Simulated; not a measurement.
# Cost against result

Saddle point of C2H6FO (charge -1), singlet ([C₂H₅F ([CH3][CH2][F]) + OH]⁻ → [C₂H₆O ([CH3][CH2][OH]) + F]⁻; bonds formed: C2–O4; bonds broken: F1–C2), PBE0-D4/def2-TZVPD structure:

```
10
angstrom
F -0.2873 -1.8240 -1.0744
C -0.3330 -0.4188 0.0342
C 0.8116 0.3022 -0.6006
O -0.6105 1.0441 1.4097
H -1.3418 -0.2061 -0.2659
H -0.1615 -1.0620 0.8771
H 1.0375 1.2103 -0.0407
H 1.6887 -0.3486 -0.6266
H 0.5652 0.5592 -1.6336
H -1.3687 0.7433 1.9209
```

Barriers are electronic and count from the start structure reached by relaxing down the imaginary mode.

Computed with an electronic-structure code (basis: as named in each row); correlated methods freeze the cores. B3LYP uses VWN-RPA correlation. Extrapolation: Hartree–Fock as exp(−7.88 √X), correlation as X^−2.97.

Times are rough, for one single point on 4 threads of a shared host (Oxide Virtual Turin-like).

The estimate by CCSD(T) at an estimated basis limit (MP2 extrapolated from triple and quadruple zeta, plus CCSD(T) − MP2 in triple zeta) is 0.659 eV.

```json
{"method": "HF", "basis": "STO-3G", "time (s)": "under 1", "barrier (eV)": "1.953", "method less estimate": "1.294"}
{"method": "PBE-D4", "basis": "STO-3G", "time (s)": "under 1", "barrier (eV)": "-0.303", "method less estimate": "-0.962"}
{"method": "SPW92", "basis": "def2-SVP", "time (s)": "under 1", "barrier (eV)": "0.291", "method less estimate": "-0.369"}
{"method": "B3LYP-D4", "basis": "6-31G", "time (s)": "under 1", "barrier (eV)": "0.162", "method less estimate": "-0.498"}
{"method": "PBE-D4", "basis": "def2-SVP", "time (s)": "under 1", "barrier (eV)": "0.259", "method less estimate": "-0.400"}
{"method": "PBE0-D4", "basis": "def2-SVP", "time (s)": "under 1", "barrier (eV)": "0.495", "method less estimate": "-0.165"}
{"method": "SPW92", "basis": "def2-TZVPPD", "time (s)": "1", "barrier (eV)": "0.428", "method less estimate": "-0.232"}
{"method": "PBE-D4", "basis": "def2-TZVPPD", "time (s)": "1", "barrier (eV)": "0.417", "method less estimate": "-0.243"}
{"method": "BLYP-D4", "basis": "def2-TZVPPD", "time (s)": "1", "barrier (eV)": "0.370", "method less estimate": "-0.289"}
{"method": "wB97M-V", "basis": "def2-SVP", "time (s)": "2", "barrier (eV)": "0.541", "method less estimate": "-0.118"}
{"method": "PBE0-D4", "basis": "def2-TZVPPD", "time (s)": "2", "barrier (eV)": "0.630", "method less estimate": "-0.029"}
{"method": "BHLYP-D4", "basis": "def2-TZVPPD", "time (s)": "2", "barrier (eV)": "0.750", "method less estimate": "0.091"}
{"method": "B3LYP-D4", "basis": "def2-TZVPPD", "time (s)": "2", "barrier (eV)": "0.553", "method less estimate": "-0.106"}
{"method": "CAM-B3LYP-D4", "basis": "def2-TZVPPD", "time (s)": "2", "barrier (eV)": "0.656", "method less estimate": "-0.003"}
{"method": "CCSD(T)", "basis": "def2-SVP", "time (s)": "2", "barrier (eV)": "0.593", "method less estimate": "-0.066"}
{"method": "r2SCAN-D4", "basis": "def2-TZVPPD", "time (s)": "2", "barrier (eV)": "0.460", "method less estimate": "-0.199"}
{"method": "r2SCAN0-D4", "basis": "def2-TZVPPD", "time (s)": "3", "barrier (eV)": "0.646", "method less estimate": "-0.013"}
{"method": "B97M-V", "basis": "def2-TZVPPD", "time (s)": "4", "barrier (eV)": "0.565", "method less estimate": "-0.094"}
{"method": "PBE-QIDH", "basis": "def2-TZVPPD", "time (s)": "4", "barrier (eV)": "0.725", "method less estimate": "0.066"}
{"method": "B2PLYP", "basis": "def2-TZVPPD", "time (s)": "4", "barrier (eV)": "0.601", "method less estimate": "-0.059"}
{"method": "wB97X-V", "basis": "def2-TZVPPD", "time (s)": "4", "barrier (eV)": "0.689", "method less estimate": "0.030"}
{"method": "wB97M-V", "basis": "def2-TZVPPD", "time (s)": "6", "barrier (eV)": "0.648", "method less estimate": "-0.011"}
{"method": "RPA on PBE", "basis": "def2-TZVPPD", "time (s)": "6", "barrier (eV)": "0.582", "method less estimate": "-0.078"}
{"method": "MP2", "basis": "def2-QZVPPD", "time (s)": "18", "barrier (eV)": "0.715", "method less estimate": "0.056"}
{"method": "CCSD(T)", "basis": "def2-TZVPPD", "time (s)": "87", "barrier (eV)": "0.676", "method less estimate": "0.017"}
```

All methods are single points on the PBE0-D4 structures; a negative value means that the method puts the saddle structure below the start.

T1 diagnostic: at most 0.020.

Labels in which every atom is bracketed show which atoms are joined, not bond orders.
